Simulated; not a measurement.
Task: a comparison of dispersion corrections of C₃H₄FNO (charge +1), SMILES NC(=O)[CH+][CH]F, with the program's Python interface. Give the script and its output.

```
atom    x (Å)    y (Å)    z (Å)
   N  -1.8762   0.0365  -0.1186
   C  -0.4839   0.2487  -0.3480
   O  -0.1153   1.0204  -1.2735
   C   0.5139  -0.4308   0.4910
   C   1.9797  -0.2407   0.2827
   F   2.3242   1.0777   0.5161
   H  -2.5872   0.5175  -0.7132
   H  -2.2014  -0.5992   0.6433
   H   0.1860  -1.1031   1.2728
   H   2.2601  -0.5269  -0.7526
```

`disp.py`:
```python
import logging
import sys

import dft as az
from ase import Atoms

logging.basicConfig(stream=sys.stdout, format="%(name)s: %(message)s")
logger = logging.getLogger("calc")
logger.setLevel(logging.INFO)

BASIS = "def2-SVP"
NET_CHARGE = 1


def main() -> None:
    atoms = Atoms(["N", "C", "O", "C", "C", "F", "H", "H", "H", "H"], positions=[
        [-1.8762, 0.0365, -0.1186],
        [-0.4839, 0.2487, -0.348],
        [-0.1153, 1.0204, -1.2735],
        [0.5139, -0.4308, 0.491],
        [1.9797, -0.2407, 0.2827],
        [2.3242, 1.0777, 0.5161],
        [-2.5872, 0.5175, -0.7132],
        [-2.2014, -0.5992, 0.6433],
        [0.186, -1.1031, 1.2728],
        [2.2601, -0.5269, -0.7526],
    ])
    c3h4fno = az.Crystal.molecule_from_ase(atoms)

    setup = (
        c3h4fno.calculation()
        .basis(gaussian=BASIS)
        .charge(NET_CHARGE)
        .spin("collinear", total=1)
    )
    for name in ["pbe", "r2scan"]:
        for correction in ("d3bj", "d4"):
            summary = setup.functional(name, dispersion=correction).run().report
            logger.info(f"{name:8s} {correction:5s} total {summary['free_energy_ev']:.5f} eV, of which dispersion {1000 * summary['dispersion']['energy']['ev']:.2f} meV")


if __name__ == "__main__":
    main()
```

```console
$ python disp.py
calc: pbe      d3bj  total -9400.73318 eV, of which dispersion -188.09 meV
calc: pbe      d4    total -9400.70475 eV, of which dispersion -159.66 meV
DeckWarning: the engine holds no damping parameters fitted to this dispersion correction and functional, so the run takes those fitted to r2scan beside the three-body term, which d3bj leaves out (hamiltonian.dispersion, under Limitations)
calc: r2scan   d3bj  total -9405.79676 eV, of which dispersion -51.74 meV
calc: r2scan   d4    total -9405.78541 eV, of which dispersion -40.39 meV
```
(Warnings from the package without file and line.)

What to keep in mind:
- Total energies depend on the basis set; only differences at equal settings carry meaning.
- The geometry is a force-field or estimated start, not a minimum of this method, and the basis set is short of its limit. D4 holds the three-body term, and d3bj doesn't.
- The run takes the species as open-shell (spin multiplicity 2), which needn't be its ground state.
- The expectation value of S² is noticeably off S(S+1) in at least one run, so that state is spin-contaminated.
- A dispersion term here runs with damping parameters fitted for another variant or functional.
- Wall time of the script: 3.4 min on 1 thread of Arm Neoverse V1, with other jobs on the host, peak memory 0.36 GiB.
